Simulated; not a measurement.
System: bcc Li. Method: HSE06 (PAW).

A relaxed, unreconstructed slab of the (100) face has 6 atoms, two equal faces of 12.095 Å² each and an energy of -1227.7603 eV. A bulk cell of 2 atoms with the same orientation and in-plane k mesh has -409.4745 eV. Energies are extrapolated to zero smearing.

Numerical settings: plane-wave cutoff 500 eV, 8×8×1 k mesh (along the axes of the cell as run), Fermi–Dirac smearing 0.1 eV, scalar-relativistic PAW data made under PBE.

Worked out: γ = (E_slab − N E_bulk per atom)/2A = [-1227.7603 − 6 × (-409.4745/2)]/(2 × 12.095) = 0.0274 eV/Å². With 16.022 J/m² per eV/Å² this is 0.44 J/m², or 0.33 eV per surface cell and face.

Note: exact exchange on metals is sensitive to the k mesh and can open a false gap; the run warned that its exchange threshold was loose for the stress.
